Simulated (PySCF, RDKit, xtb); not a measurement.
Pair of molecules: CH4O (SMILES CO) (first 6 atoms) with CH5N (SMILES CN); geometry from B3LYP-D3(BJ)/def2-TZVP, rigid monomers moved along the line of their centres of mass till H6···N8 is 1.71 Å.
(charge 0, multiplicity 1):
```
atom    x (Å)    y (Å)    z (Å)
----  -------  -------  -------
C      0.7367   0.2766   0.2620
O      0.5017  -0.9136   0.9811
H     -0.1938   0.7666  -0.0550
H      1.3031   0.0207  -0.6346
H      1.3266   1.0048   0.8358
H      0.0076  -0.6872   1.7961
C      0.5882   0.0395   4.1024
N     -0.6242  -0.2386   3.3242
H      1.0946   0.9051   3.6749
H      1.2665  -0.8091   4.0171
H      0.4069   0.2359   5.1650
H     -1.2656   0.5448   3.3565
H     -1.1172  -1.0420   3.6961
```

Counterpoise-corrected where a basis set is named; no monomer relaxation. Rows marked so take none. RDKit's UFF carries no charges.

Rows in 3-21G carry no dispersion term and start afresh at each structure.

Run with PySCF for 3-21G rows; RDKit for the force fields; xtb for the GFN methods. 

Task: Predict the interaction energy from HF/3-21G (no counterpoise).

Result: -10.7 kcal/mol

Task: What is the computed interaction energy (GFN1-xTB)?

Result: -6.6 kcal/mol

Task: Estimate the interaction energy that UFF returns for this input.

Result: 117.0 kcal/mol
